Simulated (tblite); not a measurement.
C₃H₄F₂S.
Atom-mapped SMILES: `[F:1][CH2:2][C@@H:3]1[S:4][C@H:5]1[F:6]` (hydrogens: H7, H8 on C2; H9 on C3; H10 on C5)

Computed geometry: GFN2-xTB, gas phase.

Entries marked ? are missing.

| coordinate | value |
| --- | --- |
| F1–C2 | ? |
| C2–C3 | ? |
| C3–S4 | 1.807 Å |
| S4–C5 | ? |
| C5–F6 | ? |
| C3–C5 | 1.483 Å |
| C2–H7 | 1.095 Å |
| C2–H8 | 1.095 Å |
| C3–H9 | 1.086 Å |
| C5–H10 | 1.086 Å |
| F1–C2–C3 | 109.7° |
| C2–C3–S4 | 116.9° |
| C2–C3–C5 | 119.8° |
| S4–C3–C5 | ? |
| C3–S4–C5 | ? |
| S4–C5–F6 | 117.6° |
| C3–C5–S4 | 66.0° |
| C3–C5–F6 | ? |

Task: Estimate the withheld lengths and angles.

Result: 
- F1–C2 = 1.372 Å, drawn single (alkyl fluorine to sp3 C–F carbon); 0.04 Å above the sum of covalent radii, 1.33 Å.
- C2–C3 = 1.509 Å, drawn single (sp3 C–F carbon to sp3 carbon bound to sulfur); 0.01 Å below the sum of covalent radii, 1.52 Å.
- S4–C5 = 1.798 Å, drawn single (sulfide sulfur to sp3 C–F carbon); 0.01 Å below the sum of covalent radii, 1.81 Å.
- C5–F6 = 1.346 Å, drawn single (sp3 C–F carbon to alkyl fluorine); 0.02 Å above the sum of covalent radii, 1.33 Å.
- S4–C3–C5 = 65.4°, at the sp3 carbon bound to sulfur, inside a 3-membered ring; the outer atoms are 1.798 Å apart.
- C3–S4–C5 = 48.6°, at the sulfide sulfur, inside a 3-membered ring; the outer atoms are 1.483 Å apart.
- C3–C5–F6 = 118.2°, at the sp3 C–F carbon; the outer atoms are 2.429 Å apart.

Radii are Cordero's, carbon taken as 0.76, 0.73 or 0.69 Å for four, three, and two or fewer neighbours.

Its GFN2-xTB frequencies are all real (lowest 63 cm⁻¹). One conformer, not necessarily the lowest (F1–C2–C3–S4 158°).

Wall times with 10 atoms in the input: GFN2-xTB harmonic vibrations run, 0.13 s; GFN2-xTB geometry optimisation, 0.15 s. They ran on one thread of Intel Xeon 6975P-C. This isn't a like-for-like benchmark. The hosts were shared with other jobs, which can slow a run.
